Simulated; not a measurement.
Input (B2PLYP/def2-TZVPD):

Input:
```yaml
crystal:
  periodic: [false, false, false]
  atoms:
    - {symbol: C, position_ang: [-0.00000000, -0.00000000, -0.59802389]}
    - {symbol: N, position_ang: [0.00000000, 0.00000000, 0.53145448]}
    - {symbol: H, position_ang: [-0.00000000, -0.00000000, -1.67932452]}
    - {symbol: H, position_ang: [0.00000000, 0.00000000, 1.54728651]}
basis:
  gaussian:
    orbitals: def2-TZVPD
hamiltonian:
  xc: {name: B2PLYP}
total_charge: 1
magnetization: {spin_polarized: false}
correlation: {electrons: outside_noble_gas}
```

Output:

```
Functional definition: B2PLYP
integrals: 0.04 GiB planned
624 factors; integrals over basis functions are off by at most 1.4e-3 eV
mean field: 0.21 GiB planned
mean field evaluation 1: about -2539.2433 eV, gradient 6.2e1 eV
mean field evaluation 2: about -2539.2447 eV, gradient 6.2e1 eV
mean field evaluation 4: about -2545.4509 eV, gradient 1.5e1 eV
mean field evaluation 8: about -2545.9076 eV, gradient 2.0e-1 eV
mean field evaluation 16: about -2545.9076 eV, gradient 4.0e-6 eV
mean field -2545.90764638 eV, -93.5603803262 hartree, gradient 4.0e-6 eV, S^2 0.000000; 0 other end points of the search recorded, 0 dependent functions left out
2 core orbitals not correlated
reference -2545.90774119 eV, -93.5603838107 hartree; 5, 5 occupied and 85, 85 virtual orbitals, 624 factors
second order -11.16591461 eV of doubles, -0.00000000 eV of singles
Total energy: -2548.92253814 eV, -93.6711755549 hartree
```
